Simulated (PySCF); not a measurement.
C₄H₁₀S.
SMILES with atom numbers: `[CH3:1][CH2:2][CH2:3][CH2:4][SH:5]` (hydrogens: H6, H7, H8 on C1; H9, H10 on C2; H11, H12 on C3; H13, H14 on C4; H15 on S5)

The calculation used PBE0-D3(BJ)/def2-TZVP geometry optimisation, gas phase (PySCF 2.14.0).

What internal coordinates does the optimisation give?

```tsv
bond	length (bohr)	order
C1–C2	2.870	single
C2–C3	2.875	single
C3–C4	2.865	single
C4–S5	3.422	single
C1–H6, C1–H7, C1–H8	2.065	single
C2–H9, C2–H10	2.071	single
C3–H11, C3–H12	2.070	single
C4–H13, C4–H14	2.066	single
S5–H15	2.537	single
```

Bonds in one row agree within 0.02 bohr and their mean is given. Orders are formal, as drawn. A selection of angles:
```tsv
angle	degrees
C2–C1–H6	111.1
H6–C1–H7	107.8
C1–C2–C3	112.7
C1–C2–H9	109.7
C3–C2–H9	109.3
H9–C2–H10	106.1
C2–C3–C4	112.5
C2–C3–H11	109.5
C4–C3–H11	109.3
H11–C3–H12	106.1
C3–C4–S5	114.5
C3–C4–H13	111.1
C3–C4–H14	110.5
S5–C4–H13	109.2
S5–C4–H14	104.3
H13–C4–H14	106.8
C4–S5–H15	96.8
```

Dihedral angles: C1–C2–C3–C4 180° (antiperiplanar); C2–C3–C4–S5 -178° (antiperiplanar); H15–S5–C4–C3 -63° (synclinal). The mirror-image conformer, all signs reversed, is as good.

The 5 heavy atoms lie in one plane (0.013 Å rms). S5 (thiol sulfur) is bent (angle 96.8°).

No frequency check. One conformer, not necessarily the lowest (C1–C2–C3–C4 180°, C2–C3–C4–S5 -178°, C3–C4–S5–H -63°).

Time: 2.5 min wall; peak memory 1.1 GiB. Hardware: one thread of an Arm Neoverse V1, shared host with 32 logical CPUs at a one-minute load of 11. These figures are those of the optimisation.
